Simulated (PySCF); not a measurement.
A species of formula C5H6 has this rotational fingerprint, computed with PBE0/def2-SVPD in PySCF (dipole) on a GFN2-xTB geometry, gas phase:

| Quantity | Value |
| --- | --- |
| Rotational constants | A = 38662, B = 2285, C = 2187 MHz |
| Dipole components | \|μa\| = 1.13 D, \|μb\| = 0.14 D, \|μc\| = 0.00 D |
| Inertial defect | -3.11 u·Å² |
| κ | -0.99 |

**Question.** Which structure is it? (One computed conformer of each.)
A. 1,2,3-pentatriene (`C=C=C=CC`)
B. propenylacetylene, `C#C/C=C/C`
C. `[CH2:1]=[CH:2][C:3]1=[CH:4][CH2:5]1` with C1–C2–C3–C4 180°

**Answer.** B. It is C#C/C=C/C, a near-prolate asymmetric top, point group Cs. The candidates at the same level (rigid rotor, commonest isotopes):

```
   SMILES  A (MHz)  B (MHz)  C (MHz)  μa (D)  μb (D)  μc (D)  Δ (u·Å²)  point group                        rotor
C=CC1=CC1    15764     3603     2990    0.35    0.38    0.00     -3.32           Cs  near-prolate asymmetric top
C#C/C=C/C    38662     2285     2187    1.13    0.14    0.00     -3.11           Cs  near-prolate asymmetric top
 C=C=C=CC    29925     2252     2121    0.75    0.10    0.00     -3.12           Cs  near-prolate asymmetric top
```

`C=C=C=CC` has A 23 % too low; `C=CC1=CC1` has A 59 % too low. In the right answer the mirror of this Cs structure is the ab plane, so μc vanishes by symmetry. No structure here is proved a minimum.

Cost: 3 timed runs behind this (TDDFT PBE0/def2-SVPD; inputs of 11 atoms) took 7.1 to 21 s of wall time each, on one thread of Intel Xeon 6975P-C (where recorded). Some hosts were shared with other jobs.
